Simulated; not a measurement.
Basis-set extrapolation for C2HFS, SMILES `FC#CS` (PBE0-D4/def2-TZVP geometry, frozen core). Multiplicity 1, RHF reference.

|  | def2-TZVPP | def2-QZVPP |
| --- | --- | --- |
| HF | -573.262106 | -573.280687 |
| MP2 correlation | -0.716019 | -0.774788 |
| CCSD(T) correlation | -0.768743 | not run |

Energies in hartree. Use E(X) = E(∞) + A·exp(−7.88·√X) for Hartree–Fock and E(X) = E(∞) + B·X^(−2.97) for correlation, with X = 3 and 4, and add CCSD(T) minus MP2 of the smaller set to the MP2 limit.

Task: What is the CCSD(T) energy at the basis-set limit?

Result: HF limit: -573.280687 + (-0.018581) × 0.13774 = -573.28325. MP2 limit: -0.774788 + (-0.058769) × 0.74074 = -0.81832. Higher-order term: -0.768743 − (-0.716019) = -0.05272. Total: -574.15429 hartree, 77.5 kcal/mol below CCSD(T)/def2-TZVPP.

Wall times of runs on this molecule (5 atoms): PBE0-D4/def2-TZVPP single point, 1.2 s; PBE0-D4/def2-TZVP vibrational analysis, 33 s. They ran on 2 threads of Arm Neoverse V2. The hosts were shared, and the program was a development build.
